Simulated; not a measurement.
Input for the program: R-CCSD(T)/aug-cc-pVDZ on CH2O2 (SMILES O=CO) with ghost functions, monomers drawn apart or pushed together.

Input:
```yaml
crystal:
  periodic: [false, false, false]
  atoms:
    - {symbol: O, position_ang: [0.94758472, 0.64080227, 4.09420443]}
    - {symbol: C, position_ang: [0.10495931, -0.09082073, 4.53874454]}
    - {symbol: O, position_ang: [-0.76175505, -0.81183900, 3.82707439]}
    - {symbol: H, position_ang: [-0.06004428, -0.26130820, 5.61210006]}
    - {symbol: H, position_ang: [-0.60799623, -0.65438924, 2.86953664]}
basis:
  gaussian:
    orbitals: aug-cc-pVDZ
    ghost_atoms:
      - {symbol: C, position_ang: [0.29125762, 0.19456602, -0.14672380]}
      - {symbol: N, position_ang: [-0.25247303, -0.29445536, 0.73202798]}
      - {symbol: H, position_ang: [0.80142222, 0.65319044, -0.96423133]}
magnetization: {spin_polarized: false}
correlation: {method: ccsd_t, electrons: outside_noble_gas}
scf: {lower_state_search: off}
```

Give the final energy of this run.

-189.3555 hartree (reference determinant -188.7970, T1 diagnostic 0.018).

How many basis functions does it have, and what does it roughly cost on one machine?

142 functions; about 12 core-seconds (a rough figure).
